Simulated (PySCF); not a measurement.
Calculation: B3LYP-D3(BJ)/def2-TZVP run with PySCF. Gas-phase values, no solvent. B3LYP has the VWN-RPA correlation part, as in Gaussian. 

Reference species (SMILES): `FC(F)F` (neutral, multiplicity 1).

The dipole moment comes out as 1.60 D.

Changed species: `F[C](F)(F)[GeH3]` (whole molecule; the reference has whole molecule).

**Question.** Predict the effect on the dipole moment.

**Answer.** the dipole moment rises by 0.68 D, to 2.28 D.
